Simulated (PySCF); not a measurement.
# M06-2X/STO-6G run of PN (phosphorus nitride)

Aim: the vertical singlet–triplet gap of PN (phosphorus nitride) at M06-2X/STO-6G, from 2 runs. 

Program for the calculation: PySCF 2.14.0.

14 further runs of the same task are left out: 4 that didn't finish, 10 set aside as unsound or not needed.

### 1 Starting point

PN: 2 atoms, total charge 0, spin state singlet. As SMILES, `N#P`. The bond length is the measured one.

Bond lengths: N1–P2 1.491 Å.

### 2 A single-point energy at M06-2X/STO-6G

File geometry.xyz:

```xyz
2

N      0.000000     0.000000     0.000000
P      0.000000     0.000000     1.490866
```

File job.py:

```python
# phosphorous nitride
from pyscf import gto, dft

system = gto.Mole()
system.atom = 'geometry.xyz'
system.verbose = 3
system.basis = 'sto-6g'
system.max_memory = 1860
system.build()

myscf = dft.RKS(system)
myscf.xc = 'm06-2x'
myscf.grids.level = 5
myscf.conv_tol = 1e-10
myscf.kernel()
if not myscf.converged:
    myscf = myscf.newton().run(myscf.mo_coeff, myscf.mo_occ)

etot = myscf.e_tot
print('Final energy', etot)
```

Run with:

```console
$ OMP_NUM_THREADS=1 python job.py
```

The log of the run:

```text
converged SCF energy = -394.586076965911
Final energy -394.5860769659107
```

Wall time 2.1 s (1 thread of Arm Neoverse V1, shared host); peak memory 0.16 GiB.

### 3 The triplet

File run.py:

```python
from pyscf import gto, dft

molecule = gto.Mole()
molecule.atom = '''
N    0.000000   0.000000   0.000000
P    0.000000   0.000000   1.490866
'''
molecule.basis = 'sto-6g'
molecule.verbose = 3
molecule.max_memory = 1860
molecule.spin = 2
molecule.build()

ks = dft.UKS(molecule, xc='m06-2x')
ks.conv_tol = 1e-10
ks.grids.level = 5
ks.kernel()
if not ks.converged:
    ks = ks.newton().run(ks.mo_coeff, ks.mo_occ)

energy = ks.e_tot
print(f'total energy: {energy:.8f} hartree')
```

Run with:

```console
$ OMP_NUM_THREADS=1 python run.py
```

The log of the run:

```text
WARN: HOMO -0.00867842774239191 >= LUMO -0.291409517691679

converged SCF energy = -394.418474655261  <S^2> = 2.0151626  2S+1 = 3.0100914
total energy: -394.41847466 hartree
```

Run time: 3.6 s. Hardware: 1 thread of Arm Neoverse V1, shared host; peak memory 0.18 GiB.

### 4 Summary of results

Level: M06-2X/STO-6G.

```
                                        quantity          value
                           singlet: total energy  -394.58608 Eh
                          singlet: dipole moment         2.02 D
                            singlet: HOMO energy       -6.99 eV
                            singlet: LUMO energy        3.59 eV
                          singlet: HOMO–LUMO gap       10.58 eV
                           triplet: total energy  -394.41847 Eh
                          triplet: dipole moment         0.99 D
     triplet: HOMO energy (highest over α and β)       -1.96 eV
      triplet: LUMO energy (lowest over α and β)       -0.26 eV
                                   triplet: ⟨S²⟩          2.015
vertical energy of the triplet above the singlet       4.561 eV
```

What this shows: At this shape the triplet lies 4.56 eV (105 kcal/mol) above the singlet. In a minimal basis such a difference can be off by several eV, whatever the method.
